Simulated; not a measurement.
Polycrystal shear modulus (GPa) of solids drawn from the class of elemental solids other than molecular ones, at two levels: PBE (PAW), and r²SCAN (PAW).

```tsv
solid	PBE	r²SCAN	shift (%)
bcc Na	2.90	3.06	+5.5
fcc Pb	10.9	10.3	-5.5
bcc K	1.18	1.23	+4.2
hcp Y	26.5	24.7	-6.8
fcc Pt	53.6	52.0	-3.0
hcp Mg	20.1	23.9	+18.9
hcp Ru	197	210	+6.6
hcp Tc	143	146	+2.1
fcc Au	21.5	22.7	+5.6
hcp Sc	32.1	27.6	-14.0
```

The shifts run from -14.0 % to +18.9 %, with a median of +3.2 %.

Over all 10 rows r²SCAN is the larger in 6.

The program's runs of these crystals have no spin polarisation. A magnetic state wasn't tried for hcp Y, fcc Pt, hcp Sc with meta-GGA or hybrid levels, which favour moments.

Spin–orbit coupling is left out, also for the solids with elements from indium on (fcc Pb, fcc Pt, fcc Au); its size isn't shown.

Each level is taken at its own relaxed cell. The program's density-functional and Hartree–Fock values are scalar-relativistic unless marked +SOC, with PAW data made under PBE.
